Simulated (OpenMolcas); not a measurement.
How basis sets differ on C3H4F2 (SMILES C/C(F)=C/F)

C3H4F2 has 9 atoms, charge 0, and is taken as a singlet. As SMILES, `C/C(F)=C/F`. The shape is that of a PBE0-D4/def2-TZVP optimisation.

Each level gives the HOMO–LUMO gap (eV). The values are calculated.

| level | kind | program | value (eV) | CPU time |
| --- | --- | --- | --- | --- |
| HF/ANO-R0 (sfX2C) | Hartree–Fock | OpenMolcas | 14.96 | 3.4 s |
| HF/ANO-RCC-MB (DKH2) | Hartree–Fock | OpenMolcas | 15.71 | 4.9 s |
| HF/STO-3G | Hartree–Fock | OpenMolcas | 15.99 | 2 s |
| HF/3-21G | Hartree–Fock | OpenMolcas | 14.95 | 2.6 s |
| HF/def2-SVP | Hartree–Fock | OpenMolcas | 14.79 | 8.5 s |

The values span 14.79 to 15.99 eV. A Hartree–Fock LUMO above zero doesn't converge with the basis: it sinks as sets grow more diffuse. Orbital gaps aren't excitation energies. CPU times are rough (shared hosts, several kinds of processor and program).

Hardware for the timed runs behind this: one thread of Arm Neoverse V1 or Intel Xeon Platinum 8259CL (Skylake/Cascade Lake). The machines were shared with other jobs.
